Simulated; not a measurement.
Elastic constant C66 of wurtzite ZnS (high-temperature phase) at several levels of theory

No measured value is used here.

```tsv
level (code)	value (GPa)	cell (Å³/atom)
LDA	…	18.58
PBE	32.0	20.18
PBEsol	33.4	19.22
r²SCAN	34.4	19.59
HSE06	33.4	19.98
```

**Question.** Some entries are withheld; supply them.

**Answer.** 
- LDA, value (GPa): 35.9

Each level is taken at its own relaxed cell. Cutoffs and k meshes differ between the levels. The program's density-functional and Hartree–Fock values are scalar-relativistic unless marked +SOC, with PAW data made under PBE.
